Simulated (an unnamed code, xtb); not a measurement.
## Relative energy of two isomers of C3H8S

We compare X, `CC(C)S`, a singlet, with Y, `CCCS`, a singlet. Both are isolated molecules in the gas phase, relaxed with PBE0-D3(BJ)/def2-SVP; the shapes shown needn't be the lowest conformers.

X (Å):

```
atom    x (Å)    y (Å)    z (Å)
   C  -2.1935   0.3720  -1.3270
   C  -1.2604   0.2459  -0.1325
   C  -1.2990  -1.1401   0.4876
   S   0.4221   0.6875  -0.7179
   H  -3.2287   0.1510  -1.0240
   H  -2.1696   1.3863  -1.7520
   H  -1.9128  -0.3393  -2.1202
   H  -1.5476   0.9967   0.6217
   H  -0.9871  -1.9011  -0.2442
   H  -2.3202  -1.3813   0.8271
   H  -0.6298  -1.2140   1.3581
   H   1.0423   0.5632   0.4754
```

Y (Å):

```yaml
atoms:
  - { symbol: C, position_ang: [-1.4962, 1.1903, -0.8776] }
  - { symbol: C, position_ang: [-1.4472, 0.2494, 0.3138] }
  - { symbol: C, position_ang: [-1.6601, -1.2163, -0.0381] }
  - { symbol: S, position_ang: [-0.4142, -1.9338, -1.1584] }
  - { symbol: H, position_ang: [-2.4796, 1.1520, -1.3738] }
  - { symbol: H, position_ang: [-0.7369, 0.9129, -1.6242] }
  - { symbol: H, position_ang: [-1.3155, 2.2319, -0.5730] }
  - { symbol: H, position_ang: [-2.2206, 0.5325, 1.0500] }
  - { symbol: H, position_ang: [-0.4811, 0.3548, 0.8383] }
  - { symbol: H, position_ang: [-2.6119, -1.3492, -0.5782] }
  - { symbol: H, position_ang: [-1.7223, -1.8365, 0.8688] }
  - { symbol: H, position_ang: [0.6331, -1.8223, -0.3122] }
```

Energies in hartree; the thermal terms are from PBE0-D3(BJ)/def2-SVP harmonic frequencies (ideal gas, rigid rotor, one conformer each, 298.15 K, 1 atm) and include the zero-point energy:

```
                              X           Y
E, CCSD(T)/def2-SVP  −516.234024  −516.231564
    E, MP2/def2-SVP  −516.156512  −516.153638
  E, MP2/def2-TZVPP  −516.565380  −516.562009
  zero-point energy     0.103245     0.103755
       H(298 K) − E     0.110048     0.110492
       G(298 K) − E     0.074688     0.074932
```

Q: Correct the CCSD(T) difference for the basis set by the MP2 change, then work out ΔE, ΔE₀, ΔH and ΔG for X → Y in kJ/mol (1 Eh = 2625.50 kJ/mol) and the equilibrium ratio [Y]/[X].

A: 1. Differences Y − X: CCSD(T) +0.002460, MP2 in the small set +0.002874, MP2 in the large set +0.003371 Eh.
2. ΔE = +0.002460 + (+0.003371 − (+0.002874)) = +0.002957 Eh = +7.76 kJ/mol.
3. ΔE₀ = ΔE + ΔZPE = +0.002957 + (+0.000510) Eh = +9.10 kJ/mol.
4. ΔH = ΔE + (+0.000444) Eh = +8.93 kJ/mol.
5. ΔG = ΔE + (+0.000244) Eh = +8.40 kJ/mol, so ΔS = (ΔH − ΔG)/T = +1.8 J/(mol K).
6. kT = 0.9442 mEh, so K = [Y]/[X] = exp(−ΔG/kT) = exp(−3.39) ≈ 0.034.

Structure X is favoured at this temperature. An error of 4 kJ/mol in ΔG would change K by a factor of 5. HF/STO-3G gave ΔE the other sign. Mirror images and further conformers aren't counted.

As drawn, both hold the same kinds of bond in the same numbers. Structure X has 2 methyl groups, Y 1.

Other levels gave ΔE = +3.4 (GFN2-xTB); −2.3 (HF/STO-3G, GFN2-xTB geometries); +6.6 (r2SCAN-D4/def2-SVP, GFN2-xTB geometries); +3.7 (PBE0-D3(BJ)/def2-SVP); +3.5 (HF/def2-SVP); +7.5 (MP2/def2-SVP); +6.5 (CCSD(T)/def2-SVP) kJ/mol. The correlated steps freeze 8 core orbitals. Programs: unnamed code, xtb 6.7.1.

Wall times with 12 atoms in the input: unnamed code (12 runs), 0.22 s to 3.5 min each. They ran on 2 threads of Intel Xeon Platinum 8259CL (Skylake/Cascade Lake). The hosts were shared, so the times are rough. The unnamed code was a development build.
